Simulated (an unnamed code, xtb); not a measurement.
One start relaxed at several levels (xtb for GFN2-xTB, else the unnamed code in def2-TZVP; correlated levels with the program's default frozen cores; the unnamed code runs restricted): [CHO]+ (intended: bonds C1–O2, C1–H3), bond C1-H3 stretched by 0.5 A.

```xyz
3

C     -0.0102     0.1260    -0.1121
O     -0.0757     0.9396    -0.8354
H      0.0858    -1.0658     0.9476
```
Charge +1, spin multiplicity 1.

Bonds are judged by distance (1.2 times the sum of covalent radii, 1.32 for bridging hydrogen, 1.5 where pieces are held stiffly; atoms across a flat four-ring of two O, N, S or halogen bridges, and doubly bridged s-block atoms, are not joined).

```csv
level,first stationary point,lowering from it (kcal/mol),final structure,point group,C–O bonds (Å),C–H bonds (Å),lowest mode (cm⁻¹),"rough cost (core-s, shared machine)"
GFN2-xTB,minimum,0.0,same bonds,C∞v,1.091,1.098,857,-
HF,minimum,0.0,same bonds,C∞v,1.077,1.087,984,6
MP2,minimum,0.0,same bonds,C∞v,1.118,1.094,846,20
CCSD(T),minimum,0.0,same bonds,C∞v,1.112,1.097,846,80
```
